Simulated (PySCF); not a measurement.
Input file for PySCF: R-B3LYP/6-31G* on P2, 2S+1 = 1, a point of a bond scan (R = 1.797 Å).

```python
from pyscf import gto, scf, dft, mp
from pyscf.data.elements import chemcore

mol = gto.M(
    atom='''
    P     0.00000000    0.00000000    0.00000000
    P     0.00000000    0.00000000    1.79700000
    ''',
    basis='6-31g*',
    cart=True,
    charge=0, spin=0, verbose=3, max_memory=1800)
mf = dft.RKS(mol, xc='b3lyp')
mf.conv_tol = 1e-8
mf.max_cycle = 100
mf.kernel()
if not mf.converged:
    mf = mf.newton().run(mf.mo_coeff, mf.mo_occ)
```

Program output:

```
converged SCF energy = -682.679855356815
```

Self-consistency was reached.

Cost: around 1.2 core-seconds (rough).
